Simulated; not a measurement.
Pulling on the C1–O2 bond in CH4O (SMILES CO) (multiplicity 1 held, fragments rigid). Energies count from the point at 1.421 Å.
Geometry at that point (charge 0, multiplicity 1):
```xyz
6

C     -0.62976     0.15474     0.15037
O      0.67884    -0.24766    -0.22921
H     -0.79856     0.05002     1.22796
H     -1.32461    -0.50222    -0.37089
H     -0.84623     1.18810    -0.14287
H      1.31723     0.31692     0.21730
```

Restricted levels (R-, RO-) in cc, def2 and unpolarised 6-31G sets keep to the state of the molecule at rest. Unrestricted levels (U-) break spin symmetry where that is lower. Active spaces are followed from a long bond inwards. Curves can end on different states.

Correlated levels freeze the cores.

Codes used: unnamed code (Gaussian basis) for Hartree–Fock, density functionals and correlated methods. Each number belongs to the level named beside it.

Energies in eV.

```
R (Å)  U-HF/cc-pVTZ  R-PBE/cc-pVTZ  U-B3LYP/cc-pVTZ  FIC-MRCISD+Q on CASSCF(4,3)/cc-pVTZ
-----  ------------  -------------  ---------------  -----------------------------------
1.137          2.35           2.50             2.45                                 2.52
1.279          0.36           0.47             0.45                                 0.46
1.421          0.00           0.00             0.00                                 0.00
1.563          0.40           0.23             0.26                                 0.28
1.705          1.12           0.77             0.83                                 0.86
1.918          2.25           1.72             1.83                                 1.87
2.131          2.68           2.63             2.79                                 2.77
2.486          2.83           3.83             3.79                                 3.74
2.841          2.84           4.64             4.16                                 4.17
3.268          2.85           5.25             4.33                                 4.34
3.836          2.85           5.68             4.40                                 4.40
4.546          2.85           5.91             4.42                                 4.41
```

Doubts at one or more of the structures used: a spin-contaminated determinant (U-HF/cc-pVTZ, U-B3LYP/cc-pVTZ); a restricted determinant that unrestricted orbitals would lower (R-PBE/cc-pVTZ); active orbitals that take no part (FIC-MRCISD+Q on CASSCF(4,3)/cc-pVTZ).

The program is an electronic-structure code.
